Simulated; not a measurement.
A nudged elastic band was laid between two geometries of CH7NSi (10 atoms, charge 0, multiplicity 1).

Computed with RKS PBE-D4/def2-SVP.

```yaml
movable_images: 7
climbing_image: yes
spring: 5.0 eV/Å²
optimiser: quadratic models (default)
start_path: through a guess of the saddle point
force_threshold: 0.05 eV/Å
iteration_limit: 60
end_points: relaxed
```

First end point:

```xyz
10
Properties=species:S:1:pos:R:3
Si 0.374 0.063 -0.047
C 0.791 0.040 1.802
H -0.123 -0.064 2.422
H 1.460 -0.814 2.038
H 1.310 0.972 2.110
H 1.661 0.189 -0.821
N -0.676 1.342 -0.616
H -1.655 1.336 -0.314
H -0.320 2.303 -0.605
H -0.305 -1.238 -0.392
```

Last end point:

```xyz
10
Properties=species:S:1:pos:R:3
Si -0.046 0.118 -1.349
C 1.327 -0.135 1.884
H 0.503 -0.862 2.019
H 2.025 -0.199 2.740
H 0.908 0.886 1.813
H 1.874 -0.369 0.949
N -0.861 1.529 -0.750
H -1.664 1.555 -0.115
H -0.557 2.473 -1.007
H -0.990 -0.868 -0.607
```

(1) What changes between the two ends?

(2) What energy profile does the band end with?

(3) What is the geometry of the highest image?

Answers

(1) Bonds broken: Si1–C2, Si1–H6. Bonds formed: C2–H6. CH7NSi becomes CH4 + H3NSi.

(2) The run converged. The highest image is number 4 of 0 to 8, 269.9 kJ/mol above the first end and 142.8 kJ/mol above the last; the last end lies 127.1 kJ/mol above the first. Beside the main top the profile has a ripple of under 15 meV (maxima at images 1, 4), which may be a very shallow well or noise. Neighbouring images differ by up to 2.6 eV, so the band resolves the path poorly. A vibrational analysis at the climbing image gives one clearly imaginary mode, 1117i cm⁻¹: a first-order saddle point. The orbitals stay closed-shell, which can raise the energy where a bond breaks towards radicals; this wasn't checked here.

```json
{"image": "0", "path coordinate (Å)": "0.00", "energy (kJ/mol)": "0.0", "Si1–C2 (Å)": "1.90", "Si1–H6 (Å)": "1.51", "C2–H6 (Å)": "2.77"}
{"image": "1", "path coordinate (Å)": "1.09", "energy (kJ/mol)": "5.4", "Si1–C2 (Å)": "1.90", "Si1–H6 (Å)": "1.51", "C2–H6 (Å)": "2.81"}
{"image": "2", "path coordinate (Å)": "2.17", "energy (kJ/mol)": "4.7", "Si1–C2 (Å)": "1.90", "Si1–H6 (Å)": "1.51", "C2–H6 (Å)": "2.83"}
{"image": "3", "path coordinate (Å)": "3.26", "energy (kJ/mol)": "15.9", "Si1–C2 (Å)": "1.88", "Si1–H6 (Å)": "1.49", "C2–H6 (Å)": "2.55"}
{"image": "4", "path coordinate (Å)": "4.34", "energy (kJ/mol)": "269.9", "Si1–C2 (Å)": "2.29", "Si1–H6 (Å)": "1.53", "C2–H6 (Å)": "1.60"}
{"image": "5", "path coordinate (Å)": "5.15", "energy (kJ/mol)": "146.7", "Si1–C2 (Å)": "2.84", "Si1–H6 (Å)": "2.04", "C2–H6 (Å)": "1.14"}
{"image": "6", "path coordinate (Å)": "5.95", "energy (kJ/mol)": "128.2", "Si1–C2 (Å)": "3.35", "Si1–H6 (Å)": "2.59", "C2–H6 (Å)": "1.11"}
{"image": "7", "path coordinate (Å)": "6.76", "energy (kJ/mol)": "127.0", "Si1–C2 (Å)": "3.53", "Si1–H6 (Å)": "2.97", "C2–H6 (Å)": "1.11"}
{"image": "8", "path coordinate (Å)": "7.56", "energy (kJ/mol)": "127.1", "Si1–C2 (Å)": "3.52", "Si1–H6 (Å)": "3.03", "C2–H6 (Å)": "1.11"}
```

(3) 
```xyz
10
Properties=species:S:1:pos:R:3
Si 0.169 -0.028 -0.495
C 0.884 -0.096 1.675
H 0.791 -1.128 2.062
H 1.868 0.341 1.935
H 0.085 0.561 2.067
H 1.503 -0.253 0.210
N -0.426 1.605 -0.524
H -1.237 1.927 0.010
H -0.234 2.207 -1.324
H -0.882 -1.006 -0.040
```

The run took 9.4 min on 1 thread of Arm Neoverse V1 (shared host), peak memory 0.1 GiB.
